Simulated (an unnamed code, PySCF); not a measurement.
Species: phosphanylboronic acid, sum formula H$_{4}$BPO$_{2}$, net charge 0, singlet state. SMILES: PB(O)O
Structure (B3LYP-D3(BJ)/def2-TZVP (unnamed code) minimum search):
```xyz
8

O     -0.9983     1.3381     0.3178
B     -0.4900     0.0832     0.1146
O     -1.3400    -0.9763     0.1824
P      1.3505    -0.2649    -0.4092
H     -0.3561     2.0512     0.2737
H     -2.2486    -0.7129     0.3768
H      1.9496     0.6882     0.4541
H      1.5537    -1.3628     0.4590
```


Quantity: enthalpy of formation at 298 K (from the atomisation energy, B3LYP-D3(BJ)/def2-TZVP harmonic zero-point and thermal terms from PySCF, and the atoms' enthalpies of formation in the G2/97 table, which holds older values for B and Si; no spin-orbit terms, and no core term in the frozen-core levels), in eV. Correlated levels leave the core frozen unless marked. UHF or UKS for open shells. Spin-orbit coupling is left out. No relativistic terms. The coupled-cluster limit lacks core correlation, which all-electron functionals hold. CBS marks a two-point X^-3 extrapolation of the correlation energy; Hartree-Fock from the larger set.

| level | program | enthalpy of formation at 298 K (eV) |
|---|---|---|
| HF/aug-cc-pV(D+d)Z | unnamed code | 2.98 |
| revPBE-D3(BJ)/def2-TZVPD | unnamed code + dftd3 | -6.17 |
| B3LYP/def2-TZVPD | unnamed code | -6.31 |
| PBE0-D3(BJ)/def2-TZVP | unnamed code + dftd3 | -6.36 |
| MP2/6-31G | unnamed code | 0.04 |
| RI-MP2/aug-cc-pV(Q+d)Z | unnamed code | -6.88 |

**Question.** Estimate the value at CCSD(T)/CBS(aug-cc-pV(T+d)Z,aug-cc-pV(Q+d)Z) as computed with the unnamed code.

**Answer.** -6.53 eV, so RI-MP2/aug-cc-pV(Q+d)Z differs from it by -0.35 eV.
